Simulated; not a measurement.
A run for the program: R-wB97X-V/def2-TZVPPD on C4H6 (SMILES C=CC=C) with ghost functions, monomers drawn apart or pushed together. Files ending in .json are basis or fitting sets from the Basis Set Exchange.

Input:
```yaml
crystal:
  periodic: [false, false, false]
  atoms:
    - {symbol: C, position_ang: [0.94644019, 1.27994775, 3.85644915]}
    - {symbol: C, position_ang: [0.49907318, 0.08805516, 4.27007334]}
    - {symbol: C, position_ang: [-0.89342098, -0.21390041, 4.55065617]}
    - {symbol: C, position_ang: [-1.32121483, -1.40808050, 4.96020940]}
    - {symbol: H, position_ang: [0.27225619, 2.11687900, 3.71554749]}
    - {symbol: H, position_ang: [1.99737202, 1.45844188, 3.67322435]}
    - {symbol: H, position_ang: [1.20605999, -0.72471365, 4.41229847]}
    - {symbol: H, position_ang: [-1.60417691, 0.59492345, 4.40974123]}
    - {symbol: H, position_ang: [-2.36659920, -1.59832284, 5.16095388]}
    - {symbol: H, position_ang: [-0.63448194, -2.23385989, 5.10444679]}
basis:
  gaussian:
    orbitals: def2-TZVPPD.json
    ghost_atoms:
      - {symbol: F, position_ang: [0.53604699, 0.01968501, 0.24787363]}
      - {symbol: H, position_ang: [0.65458952, 0.24954340, 1.14775097]}
hamiltonian:
  xc: {name: wB97X-V}
scf: {lower_state_search: off}
```

It printed:

```
WARN dft: RAYON_NUM_THREADS=1 ignored (pool sized by the plan → 1); use --threads N
Functional definition: wB97X-V
these checks for a lower state are left out or cut short: stability, starts, cluster_reference, orbital_swaps, neighbouring_geometries, increment
integrals: 0.29 GiB planned
1294 factors; their error is unknown
integrals: 0.32 GiB planned
421 factors; integrals over basis functions are off by at most 3.3e-5 eV
mean field: 1.80 GiB planned
mean field evaluation 1: about -4241.3894 eV, gradient 3.9e1 eV
mean field evaluation 2: about -4243.6766 eV, gradient 2.3e1 eV
mean field evaluation 4: about -4244.9264 eV, gradient 1.8e0 eV
mean field evaluation 8: about -4244.9412 eV, gradient 3.0e-2 eV
mean field evaluation 16: about -4244.9188 eV, gradient 5.4e-5 eV
mean field -4244.91875350 eV, -155.9978868819 hartree, gradient 1.0e-6 eV, S^2 0.000000; 0 other end points of the search recorded, 0 dependent functions left out
reference -4244.91875132 eV, -155.9978868016 hartree; 15, 15 occupied and 292, 292 virtual orbitals, 1294 factors
Total energy: -4244.91875132 eV, -155.9978868016 hartree
Checks for a lower state left out: stability, starts, cluster_reference, orbital_swaps, neighbouring_geometries, increment
```

The run converged.

Cost: very roughly 8 core-seconds.
